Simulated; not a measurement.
# Rock-salt LiI: width of the whole s-p valence band by level of theory

No measured width is used here.

```
level (code)                   value (eV)  cell (Å³/atom)
-----------------------------  ----------  --------------
LDA                        11.75           27.16
BLYP                       11.66           27.16
PBE                        11.65           27.16
PBEsol                     11.70           27.16
RPBE                       11.61           27.16
r²SCAN                     12.00           27.16
B3LYP (VWN-RPA form)       12.52           27.16
HSE06                      12.66           27.16
PBE0                       12.72           27.16
r²SCAN0                    12.97           27.16
Hartree–Fock               15.17           30.94
```

Widths are read from band energies on the run's k points.  Hartree–Fock: the cell is over a tenth larger than the published one (the phase is the same; Hartree–Fock lacks correlation, dispersion included, and so binds the crystal too loosely). Values are at the measured cell; Hartree–Fock at the level's own relaxed cell. Cutoffs and k meshes differ between the levels. The program's density-functional and Hartree–Fock values are scalar-relativistic unless marked +SOC, with PAW data made under PBE.

The program is an electronic-structure code.
